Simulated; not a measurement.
## How the volume per atom of B (model structure, started from the dhcp type, P6₃/mmc, No. 194, 4 atoms in the cell) moves with the method

No measured value is used here. On relaxing, the close-packed start came apart into flat triangular boron sheets stacked along c, with a near 1.71 Å at every level (c is 13.99 Å under PBEsol and 13.51 Å under PBE-D3(BJ)). The volume therefore follows mainly the weakly bound gap between the sheets.

| level (code) | value (Å³/atom) |
|---|---|
| PBE | ? |
| PBEsol | 8.84 |
| PBE-D3(BJ) | 8.50 |

Q: Complete the blanks.

A: 
- PBE, value (Å³/atom): 11.34 (c is 17.90 Å; PBE has no long-range dispersion term and hardly binds the sheets, so this volume is only loosely fixed)

The program's density-functional and Hartree–Fock values are scalar-relativistic unless marked +SOC, with PAW data made under PBE.

A model structure was made by putting elements into a prototype or built by hand; it is no filed structure, need not be a known phase, and can be a saddle point held by its symmetry.
